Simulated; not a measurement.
A nudged elastic band was laid between two geometries of ClH3Si + H2 (7 atoms, charge 0, multiplicity 1).

These are results of RKS PBE-D4/def2-SVP, not measurements.

* movable images: 5
* climbing image: yes
* spring: 5.0 eV/Å²
* optimiser: quadratic models (default)
* start path: through a guess of the saddle point
* force threshold: 0.05 eV/Å
* iteration limit: 60
* end points: relaxed

Image 0:

```xyz
7
Properties=species:S:1:pos:R:3
Si 0.462 0.000 -0.041
Cl 0.491 0.000 2.043
H 1.878 0.000 -0.537
H -0.250 1.231 -0.519
H -0.250 -1.231 -0.519
H -3.037 0.000 1.110
H -2.402 0.000 1.544
```

Image 6:

```xyz
7
Properties=species:S:1:pos:R:3
Si -0.317 0.000 -0.548
Cl -0.382 0.000 3.445
H 0.949 0.000 0.257
H -0.390 1.231 -1.404
H -0.390 -1.231 -1.404
H -1.499 0.000 0.390
H -1.077 0.000 2.347
```

(1) Which bonds break or form, and what moves?

(2) What energy profile does the band end with?

(3) What is the geometry of the highest image?

## Answers

(1) Bonds broken: Si1–Cl2, H6–H7. Bonds formed: Si1–H6, Cl2–H7. ClH3Si + H2 becomes ClH + H4Si.

(2) The forces met the threshold. The highest image is number 4 of 0 to 6, 198.2 kJ/mol above the first end and 136.3 kJ/mol above the last; the last end lies 62.0 kJ/mol above the first. A vibrational analysis at the climbing image gives 2 clearly imaginary modes (952i, 137i cm⁻¹): a point of higher order, so a lower path passes nearby. The orbitals stay closed-shell, which can raise the energy where a bond breaks towards radicals; this wasn't checked here.

| image | path coordinate (Å) | energy (kJ/mol) | Si1–Cl2 (Å) | H6–H7 (Å) | Si1–H6 (Å) |
| --- | --- | --- | --- | --- | --- |
| 0 | 0.00 | 0.0 | 2.08 | 0.77 | 3.68 |
| 1 | 0.63 | 2.4 | 2.09 | 0.77 | 3.08 |
| 2 | 1.25 | 24.3 | 2.11 | 0.77 | 2.52 |
| 3 | 1.88 | 101.3 | 2.23 | 0.80 | 2.04 |
| 4 | 2.51 | 198.2 | 2.59 | 1.00 | 1.70 |
| 5 | 3.38 | 90.8 | 3.25 | 1.44 | 1.52 |
| 6 | 4.26 | 62.0 | 3.99 | 2.00 | 1.51 |

(3) 
```xyz
7
Properties=species:S:1:pos:R:3
Si -0.197 0.000 -0.067
Cl -0.054 0.000 2.520
H 1.298 0.000 0.092
H -0.561 1.258 -0.804
H -0.561 -1.258 -0.804
H -1.749 0.000 0.630
H -1.284 0.000 1.516
```

The run took 63 s on 1 thread of Arm Neoverse V1, with other jobs on the host, peak memory 0.1 GiB.
